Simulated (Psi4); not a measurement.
The Psi4 input for the neutral HCNH radical, held at the linear geometry of its cation HCNH+ (relaxed, the radical is bent):
```
memory 2 GB

molecule mol {
0 2
C    -0.000000   -0.000000   -0.600338
N     0.000000    0.000000    0.532669
H    -0.000000   -0.000000   -1.674892
H     0.000000    0.000000    1.548235
}

set {
  basis pcseg-1
  reference uhf
}

energy('mp2')
print_variables()
```

### Question
Give the SCF-reference <S^2> at the level MP2/pcseg-1 run with Psi4.

### Answer
0.761

### Question
Predict the nuclear repulsion energy from MP2/pcseg-1.

### Answer
29.5385 Eh

### Question
Estimate the MP2 correlation energy that MP2/pcseg-1 returns for this input.

### Answer
-0.2812 Eh

### Question
What total energy does MP2/pcseg-1 give?

### Answer
-93.5782 Eh

### Question
Predict the number of basis functions from MP2/pcseg-1.

### Answer
38

These values belong to the state on which the SCF converged, which isn't shown to be the lowest.
